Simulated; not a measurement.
Rock-salt SrTe

Calculation: LDA (plane waves, PAW).

Numerical settings: plane-wave cutoff 520 eV, 10×10×10 k mesh, scalar-relativistic PAW data made under PBE.

Cell (relaxed at this level):

```cif
data_SrTe
_chemical_formula_sum 'Sr1 Te1'
_space_group_name_H-M_alt 'P 1'
_space_group_IT_number 1
_cell_length_a 4.61442
_cell_length_b 4.61442
_cell_length_c 4.61442
_cell_angle_alpha 60.000
_cell_angle_beta 60.000
_cell_angle_gamma 60.000
loop_
_space_group_symop_operation_xyz
  'x, y, z'
loop_
_atom_site_label
_atom_site_type_symbol
_atom_site_fract_x
_atom_site_fract_y
_atom_site_fract_z
_atom_site_occupancy
Sr1 Sr 0.00000 0.00000 0.00000 1
Te1 Te 0.50000 0.50000 0.50000 1
```

```json
{
  "elastic constant C11": "96.5 GPa",
  "elastic constant C12": "10.6 GPa",
  "elastic constant C44": "15.5 GPa",
  "Voigt–Reuss–Hill bulk modulus": "39.3 GPa",
  "Voigt–Reuss–Hill shear modulus (Hill average)": "23.7 GPa",
  "young_modulus": "59.1 GPa",
  "poisson_ratio": "0.249"
}
```

Elastic constants are with the ions relaxed.

Spin–orbit coupling is not included.

Static lattice: no zero-point or thermal effects.

It cost about 90 core-seconds (a rough figure) of CPU time.
